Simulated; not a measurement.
K3Sb (Fm-3m, No. 225; structure not from a measured cell)

The numbers are results of HSE06+SOC (plane waves, PAW), not measurements.

Settings: plane-wave cutoff 460 eV, 6×6×6 k mesh, Fermi–Dirac smearing 0.01 eV, PAW data made under PBE.

Cell: relaxed with PBEsol: a = b = c = 8.389 Å, α = β = γ = 90.00°.

```yaml
band_gap: 1.30 eV (on the SCF k mesh) (direct)
```

Note: cell and atoms aren't relaxed at this level (pressure 0.6 GPa).

Static lattice: no zero-point or thermal effects.

Computing time: very roughly 13 core-minutes.
